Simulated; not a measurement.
Reaction (atomization): `C/C=C/C(F)F` → 4 C• + 2 F• + 6 H•

Gas-phase electronic energies from the program, PBE0-D4/def2-TZVP geometries. CBS: MP2 limit from def2 TZ/QZ plus the TZ coupled-cluster correction, frozen cores. This one scheme is used for every species, atoms too. DFT in def2-TZVPP. Open shells (•) are unrestricted, without spin–orbit coupling. Spin–orbit coupling would lower the free atoms: a little for C, F. One conformer a species, not always the lowest.

`C/C=C/C(F)F`:

Z-matrix (Å, degrees):
```
C
C 1 1.487
H 1 1.094 2 110.6
H 1 1.091 2 111.9 3 -121.0
H 1 1.094 2 110.8 3 117.9
C 2 1.325 1 124.8 3 120.8
H 2 1.087 1 116.9 3 -59.0
C 6 1.488 2 124.0 1 180.0
H 6 1.087 2 121.4 1 0.4
F 8 1.365 6 109.9 2 124.8
F 8 1.356 6 111.9 2 5.8
H 8 1.097 6 113.2 2 -115.9
```

| level | ΔE (kJ/mol) |
| --- | --- |
| PBE0-D4 | 4980.1 |
| r2SCAN0-D4 | 4874.8 |
| PBE0 | 4964.0 |
| LC-ωPBE | 4953.1 |

What does CCSD(T)/CBS give? (Estimate.)

Computed: +4933.4 kJ/mol. The listed levels differ from it by 46.7, -58.6, 30.6, 19.7 kJ/mol.

Largest T1 diagnostic among the species: 0.011.

The D4 term adds +30.8 kJ/mol with B3LYP and +16.2 kJ/mol with PBE0; it sums over pairs of atoms, weighted by their polarisabilities, and B3LYP, whose exchange is more repulsive, gets the larger term. From PBE to PBE0 (25 % exact exchange), in def2-TZVPP and without D4, ΔE moves by −106.8 kJ/mol: exact exchange takes away binding that semilocal exchange gives to molecules. Leaving LDA and LC-ωPBE aside and taking each functional with its dispersion term where it has one, the values, not all of them listed here, spread over 317.3 kJ/mol, from BHLYP-D4 to PBE-D4. LDA lies +661.2 kJ/mol from PBE without D4, its usual overbinding.

B3LYP here is the variant with VWN-RPA as its local correlation; programs differ in this.

For atomizations the MP2-based limit and the directly extrapolated one differ by several kJ/mol either way, and by 10 to 25 for some Ge, Se and Sn compounds, so smaller differences from it don't rank the levels.

Wall times of runs on species here (12 atoms): PBE-D4/def2-TZVPP single point, 2.7 s; LC-wPBE/def2-TZVPP single point, 2.8 s; BHLYP-D4/def2-TZVPP single point, 3.2 s; r2SCAN0-D4/def2-TZVPP single point, 4.9 s; PBE0-D4/def2-TZVP vibrational analysis, 2.9 min; CCSD(T)/def2-TZVPP single point, 5.3 min. They ran on 4 threads of Arm Neoverse V1. The hosts were shared, so the times are rough. The program was a development build.
